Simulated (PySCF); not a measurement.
These are B3LYP-D3(BJ)/def2-TZVP // PBE0-D4/def2-SVP (PySCF 2.14.0) values and carry that method's errors. Gas-phase values, no solvent. B3LYP has the VWN-RPA correlation part, as in Gaussian. 

Reference species (SMILES): `N` (neutral, multiplicity 1).

```yaml
dipole_moment: 1.78 D
HOMO: -7.44 eV
```

Changed species: `c1ccncc1` (free base pyridine; the reference has free base NH3).

**Question.** Predict the effect on the dipole moment and HOMO.

**Answer.** the dipole moment increases by 0.44 D, to 2.22 D; the HOMO rises by 0.29 eV, to -7.15 eV.
